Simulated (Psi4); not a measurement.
A dimer, HF ··· HF (SMILES F and F); the first 2 atoms form monomer A.

```
4

F      0.4622     0.0000     0.0000
H     -0.4622     0.0000     0.0000
F      2.0487    -0.3654    -2.7035
H      1.8747    -0.2411    -1.8041
```

### Question
What interaction energy does SAPT0/jun-cc-pVDZ, frozen core run with Psi4 give, and which attractive term is the largest?

### Answer
Total -3.65 kcal/mol: electrostatics -3.79, exchange 0.78, induction -0.38, dispersion -0.26. The most attractive term is electrostatics.
